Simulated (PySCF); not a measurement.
Zinc-blende InAs: correlation energy from several methods in one and the same small orbital space (PySCF; 2 atoms at the zone centre, 8 electrons in 58 orbitals, empty ones MP2 natural orbitals of a TZ basis, lattice constant set to 6.058 Å). It tests the methods against each other and lies far from the crystal's limit.

CCSDT(Q) gives -2.6712 eV per atom.

Question: What share of it do MP2, CCSD, CCSD(T), CCSDT recover?

Answer: MP2 67.9 %; CCSD 92.1 %; CCSD(T) 97.1 %; CCSDT 98.6 %.

```json
[
 {"method": "MP2", "E_corr (eV per atom)": "-1.8141", "share of CCSDT(Q) (%)": "67.9", "difference (meV)": "857"},
 {"method": "CCSD", "E_corr (eV per atom)": "-2.4609", "share of CCSDT(Q) (%)": "92.1", "difference (meV)": "210"},
 {"method": "CCSD(T)", "E_corr (eV per atom)": "-2.5928", "share of CCSDT(Q) (%)": "97.1", "difference (meV)": "78"},
 {"method": "CCSDT", "E_corr (eV per atom)": "-2.6348", "share of CCSDT(Q) (%)": "98.6", "difference (meV)": "36"},
 {"method": "CCSDT(Q)", "E_corr (eV per atom)": "-2.6712", "share of CCSDT(Q) (%)": "100.0", "difference (meV)": "0"}
]
```

MP2, (T) and (Q) use filled levels shifted down by the Madelung term, which in so small a cell (10.9 eV) is larger than the resulting gap (10.1 eV), so these rows hang on it, and through CCSDT(Q) so does every share.

CCSDT(Q) is the highest level reached here, not an exact value.
